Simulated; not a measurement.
A made-up structure of C2HOS, doublet:

O1  (1.308, -1.619, 1.260)
C2  (0.699, -0.822, 0.661)
C3  (0.144, 0.160, 0.049)
S4  (-1.174, 0.481, -0.873)
H5  (0.637, 1.067, 0.290)
(Å)

It is relaxed with PBE-D4/def2-SVP and then PBE0-D4/def2-TZVP. Atoms count as bonded within 1.22 times the sum of their covalent radii (H–H: 0.88 Å). The end point is not checked to be a true minimum.

(1) Does its bonding change? (A judgement: the text doesn't fix the answer.)

Results:

(1) The calculation gives: No: no bond forms or breaks.

Where it ends: The first stage lowers the energy by 0.57 eV in 11 steps. It ends as C₂HOS ([O][C][CH][S]):
```tsv
atom	x (Å)	y (Å)	z (Å)
O1	1.0789	-1.7577	1.1085
C2	0.7110	-0.7651	0.6656
C3	0.2367	0.3614	0.1228
S4	-1.1518	0.1223	-0.8120
H5	0.7396	1.3060	0.3028
```

Labels in which every atom is bracketed show which atoms are joined, not bond orders.

For scale, one of the runs: PBE0-D4/def2-TZVP relaxation, 136 basis functions, launched by `dft run in.yaml --threads 2 --pin off --events-out ev --progress --plain --max-ram 4352MiB`. The run took about 33 s on 2 CPU threads of an Intel Xeon Platinum 8259CL (shared host).
